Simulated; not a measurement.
in.yaml

```yaml
crystal:
  periodic: [false, false, false]
  atoms:
    - {symbol: Al, position_ang: [-0.024560, 0.096844, -0.197962]}
    - {symbol: H, position_ang: [-0.024560, -1.349978, -0.856311]}
    - {symbol: H, position_ang: [1.127219, -0.955093, 4.600887]}
    - {symbol: H, position_ang: [-0.445210, -0.287342, 1.554662]}
basis:
  gaussian: {orbitals: cc-pVDZ, fitting: {mean_field: def2-universal-jkfit}}
magnetization: {spin_polarized: false, initial_magnetization: 2}
correlation: {method: fic_mrcisd_q, electrons: outside_noble_gas, active_space: {window: {electrons: 4, orbitals: 4}, states: [{multiplicity: 3, irrep: E1u, weights: [1]}]}}
```

```sh
$ dft run in.yaml --threads 1 --pin off --events-out ev --progress --plain --max-ram 2393MiB
```

Question: How does this run end?

Answer: Stopped by an error. The input was made wrong on purpose (irrep not in the group), so the run isn't a sound calculation of what was asked.
```
182 factors; integrals over basis functions are off by at most 7.3e-1 eV
mean field evaluation 1: about -6625.2861 eV, gradient 8.1e0 eV
mean field evaluation 2: about -6626.0895 eV, gradient 2.4e0 eV
mean field evaluation 4: about -6626.2120 eV, gradient 4.6e-1 eV
mean field -6626.21571067 eV, -243.5089359566 hartree, gradient 2.9e-6 eV, S^2 2.000000; 0 other end points of the search recorded, 0 dependent functions left out
reference -6626.21571067 eV, -243.5089359566 hartree; 9, 7 occupied and 24, 26 virtual orbitals, 182 factors
Error: the irrep E1u is not accepted for these orbitals, which take A, or 1 to 1
```

The calculation behind this (4 atoms in its input) lasted 0.09 s of wall time on one thread of Arm Neoverse V2. The host was shared, and the program was a development build.
